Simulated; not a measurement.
Species: AlH (charge 0, triplet). This is an excited triplet: at this geometry the singlet lies 1.87 eV lower at CCSD(T)/CBS(aug-cc-pV(T+d)Z,aug-cc-pV(Q+d)Z). 
Geometry from a B3LYP-D3(BJ)/def2-TZVP optimisation:
SMILES: [AlH]
```xyz
2

Al     0.0000     0.0000    -0.1147
H      0.0000     0.0000     1.4914
```
Charge 0, spin multiplicity 3.

Basis-set convergence of Hartree-Fock and MP2 correlation energies (hartree) with the program. Correlated levels leave the core frozen unless marked. Open shells are spin-unrestricted. No spin-orbit coupling. No relativistic terms.

```tsv
basis	functions	E(HF)	E(corr, MP2)
cc-pV(D+d)Z	28	-242.41228	-0.03470
cc-pV(T+d)Z	53	-242.41949	-0.04188
cc-pV(Q+d)Z	94	-242.42170	-0.04458
cc-pV(5+d)Z	155	-242.42216	-0.04571
```

Extrapolating the two largest sets (X = 4 and 5) as X^-3: E(corr) = (125·(-0.04571) - 64·(-0.04458))/61 = -0.0469 Eh, an estimate of the basis-set limit. The largest set recovers 97.5 % of it, the smallest 74.0 %.
